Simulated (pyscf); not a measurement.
1,1-elimination: H₃C–Al(CH₃)–Cl -> H₃C–CH₃ + Al–Cl [singlet]

Gas phase, singlet surface, charge 0. Bonds broken: C1–Al2, Al2–C3. Bonds formed: C1–C3. PySCF, gas phase, ωB97X-D3(BJ)/def2-SVP geometries. MP2 and CC: frozen core, UHF for open shells. ΔMP2 is the change of the MP2 total energy from the triple- to the quadruple-zeta basis.

Transition state (Å):

```xyz
10

C     -1.5518    -0.6752     0.7301
Al    -0.1807    -0.3772    -0.8968
C      0.5113     0.1066     1.0399
Cl     0.0530     1.6152    -1.6628
H     -1.4334    -1.7098     1.0686
H     -2.4125    -0.6049     0.0475
H     -1.7191     0.0157     1.5640
H      0.5696    -0.5123     1.9433
H      0.6979     1.1751     1.2265
H      1.2791    -0.3483     0.3182
```

One imaginary mode, 714i cm⁻¹; descent along it reached the two sides named.

| bond | change | reactant side (Å) | saddle | product side |
|---|---|---|---|---|
| C1–Al2 | breaks | 1.945 | 2.148 | 3.6 |
| Al2–C3 | breaks | 1.945 | 2.113 | 3.5 |
| C1–C3 | forms | 3.5 | 2.228 | 1.527 |

Electronic energies relative to the reactant's lowest minimum found (kcal/mol):

```json
[
 {"level": "ωB97X-D3(BJ)/def2-TZVP", "barrier": "114.6", "reaction energy": "+29.0", "reverse barrier": "85.6"},
 {"level": "PBE/def2-TZVP", "barrier": "96.0", "reaction energy": "+23.4", "reverse barrier": "72.6"},
 {"level": "r²SCAN/def2-TZVP", "barrier": "103.0", "reaction energy": "+30.4", "reverse barrier": "72.6"},
 {"level": "B3LYP-D3(BJ)/def2-TZVP", "barrier": "104.3", "reaction energy": "+23.6", "reverse barrier": "80.6"},
 {"level": "PBE0-D3(BJ)/def2-TZVP", "barrier": "105.1", "reaction energy": "+26.4", "reverse barrier": "78.7"},
 {"level": "M06-2X/def2-TZVP", "barrier": "108.7", "reaction energy": "+25.3", "reverse barrier": "83.4"},
 {"level": "ωB97M-D3(BJ)/def2-TZVP", "barrier": "109.9", "reaction energy": "+23.6", "reverse barrier": "86.3"},
 {"level": "HF/def2-TZVP", "barrier": "130.8", "reaction energy": "+19.4", "reverse barrier": "111.4"},
 {"level": "MP2/def2-QZVPP", "barrier": "109.0", "reaction energy": "+29.3", "reverse barrier": "79.7"},
 {"level": "CCSD/def2-TZVPP", "barrier": "111.2", "reaction energy": "+23.4", "reverse barrier": "87.8"},
 {"level": "CCSD(T)/def2-TZVPP", "barrier": "104.2", "reaction energy": "+24.4", "reverse barrier": "79.8"},
 {"level": "CCSD(T)/def2-TZVPP + ΔMP2(QZVPP)", "barrier": "104.2", "reaction energy": "+25.6", "reverse barrier": "78.7"}
]
```

With CCSD(T)/def2-TZVPP + ΔMP2(QZVPP) energies and thermal terms (ideal gas, 1 atm, RRHO with modes under 100 cm⁻¹ raised to 100, one conformer, R ln 2 for chiral ones without a mode under 150 cm⁻¹), in kcal/mol:

```tsv
T (K)	ΔH‡	ΔG‡	ΔH	ΔG
298	103.4	105.0	+27.3	+19.8
600	102.8	106.9	+25.7	+12.7
900	102.2	109.1	+24.3	+6.5
1200	101.6	111.5	+23.1	+0.8
```

The reactant's methyl rotations are nearly free: one came out at 28i cm⁻¹, so its geometry is not a strict minimum. ΔG‡ and ΔG count its symmetry number as 1; with 2, both would be lower by RT ln 2, enough to change the sign of ΔG at 1200 K.

The same reactants have a lower exit, to CH₃• + [H₃C–Al–Cl]• (no saddle counted: cutting one bond costs +87.7 kcal/mol at ωB97M-D3(BJ)/def2-TZVP, against +109.9 kcal/mol here). This is the saddle that the search found; another between the same sides may lie lower. A restricted solution here is unstable towards spin polarisation, so biradical character is likely and single-reference numbers are less safe. The CCSD(T) − MP2 part came from the unnamed code, without density fitting, on the same reference. The largest closed-shell T1 diagnostic is 0.032, which may signal static correlation.
